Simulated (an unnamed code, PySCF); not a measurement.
System: trichloro(fluoro)silane, sum formula SiCl₃F, charge 0, multiplicity 1. 
Structure (B3LYP-D3(BJ)/def2-TZVP (unnamed code) minimum search):
SMILES: F[Si](Cl)(Cl)Cl
```xyz
5

F     -0.0314     0.1450     1.8211
Si    -0.0042     0.0195     0.2456
Cl     1.8899    -0.4127    -0.3259
Cl    -0.6010     1.7864    -0.5439
Cl    -1.2687    -1.4665    -0.2965
```


Quantity: enthalpy of formation at 298 K (from the atomisation energy, B3LYP-D3(BJ)/def2-TZVP harmonic zero-point and thermal terms from PySCF, and the atoms' enthalpies of formation in the G2/97 table, which holds older values for B and Si; no spin-orbit terms, and no core term in the frozen-core levels), in kcal/mol. Cores are frozen in the correlated levels unless marked. Open shells are spin-unrestricted. Spin-orbit coupling is left out. No relativistic terms. The coupled-cluster limit lacks core correlation, which all-electron functionals hold. CBS(X,Y): correlation extrapolated as X^-3; Hartree-Fock from the larger set (for Q and 5 zeta extrapolated as (X+1)exp(-9√X)).

```csv
level,program,enthalpy of formation at 298 K (kcal/mol)
MP2/cc-pwCVTZ,unnamed code,-225.3
```

Q: Predict the CCSD(T)/CBS(cc-pV(Q+d)Z,cc-pV(5+d)Z) result (unnamed code).

A: -221.2 kcal/mol
